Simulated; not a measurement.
**CH₆FSi radical (built from SMILES F[SiH3].[CH3]): search for a transition state**

Is there a first-order saddle for this halogen abstraction, which should form F1–C3 and break F1–Si2, and which two structures does it connect?

Computed with an electronic-structure code, Gaussian basis. Level: PBE0-D4, def2-SVP first, then def2-TZVP.

152 further runs of the same task are left out: 152 set aside as unsound or not needed.

### Step 1. The starting structure

The guess: 9 atoms, charge 0, spin multiplicity 2.

Atoms are counted from 1 here; the program's logs count them from 0.

Bond lengths: Si2–H4 1.443 Å, Si2–H5 1.443 Å, Si2–H6 1.443 Å, C3–H7 1.075 Å, C3–H8 1.075 Å, C3–H9 1.075 Å. Angles: H4–Si2–H5 120.0°, H4–Si2–H6 120.0°, H5–Si2–H6 120.0°, H7–C3–H8 116.2°, H7–C3–H9 116.3°, H8–C3–H9 116.3°.

As a file:

```xyz
9
CH6FSi
F    -0.1004    0.0529   -0.1610
Si    1.0387   -0.6122    1.7234
C    -0.9430    0.5566   -1.5653
H    -0.1823   -0.5893    2.4925
H     1.8711    0.5647    1.6565
H     1.4551   -1.8286    1.0679
H    -0.6410    1.5860   -1.6336
H    -0.5355   -0.1083   -2.3049
H    -1.9625    0.3783   -1.2754
```

Distances that are to change: F1–C3 1.71 Å, F1–Si2 2.30 Å.

### Step 2. Relaxing the guess with the reacting distances held

File hold/in.yaml:

```yaml
crystal:
  periodic: [false, false, false]
  atoms:
    - {symbol: F, position_ang: [-0.100400, 0.052900, -0.161000]}
    - {symbol: Si, position_ang: [1.038700, -0.612200, 1.723400]}
    - {symbol: C, position_ang: [-0.943000, 0.556600, -1.565300]}
    - {symbol: H, position_ang: [-0.182300, -0.589300, 2.492500]}
    - {symbol: H, position_ang: [1.871100, 0.564700, 1.656500]}
    - {symbol: H, position_ang: [1.455100, -1.828600, 1.067900]}
    - {symbol: H, position_ang: [-0.641000, 1.586000, -1.633600]}
    - {symbol: H, position_ang: [-0.535500, -0.108300, -2.304900]}
    - {symbol: H, position_ang: [-1.962500, 0.378300, -1.275400]}
basis:
  gaussian: {orbitals: def2-SVP}
magnetization: {spin_polarized: true, initial_magnetization: 1}
hamiltonian: {xc: pbe0, dispersion: d4}
relax: {f_tol: 0.04, max_steps: 150, escape_saddle: false, constraints: [{distance: [0, 2]}, {distance: [0, 1]}]}
```

The run is started by

```console
$ dft run in.yaml --threads 4 --pin off --events-out ev --progress --plain --max-ram 9574MiB
```

After this run come: A starting Hessian; Saddle search in the small basis; Saddle search in triple zeta; Checking the order of the point; Relaxing after a step of 0.30 Å one way along the mode; Relaxing after a step of 0.30 Å the other way along the mode.

What does the calculation give? Wanted: imaginary mode; barrier from the start side; barrier from the end side; energy of the step; pairs that change; zero-point energy at the saddle.

**Answer**, as computed:

```
                       quantity                        value
                 imaginary mode                    852i cm⁻¹
    barrier from the start side                56.1 kcal/mol
      barrier from the end side                21.7 kcal/mol
             energy of the step               +34.4 kcal/mol
              pairs that change  F1–C3 formed, F1–Si2 broken
zero-point energy at the saddle                     1.621 eV
```

One imaginary mode, 852i cm⁻¹, makes this a first-order saddle. Going downhill both ways gives the intended start and end. At PBE0-D4/def2-TZVP the electronic barrier is 56.1 kcal/mol, about 95 kT at 298 K, and the step runs 34.4 kcal/mol uphill. A step off the saddle overshot and began above it in energy, so the link to its end is likely but not proven. Lower complexes than these ends may exist.

Cost: 160 of the runs behind this (inputs of 4 to 9 atoms) took 0.25 s to 2.2 min of wall time each (median 2 s), on 4 threads of Intel Xeon at 2.5 GHz. For example: PBE0-D4/def2-SVP (5 runs, 9 atoms), 1.7 to 74 s each; PBE0-D4/def2-TZVP relaxation (4 runs, 4 to 5 atoms), 2 to 4.5 s each; PBE0-D4/def2-TZVP vibrational analysis (7 runs, 4 to 9 atoms), 4.1 s to 1.9 min each; PBE0-D4/def2-TZVP (2 runs, 9 atoms), 1.7 to 2.1 min each. Each time covers all that its run computed. The hosts were shared, so the times are rough. The program was a development build.
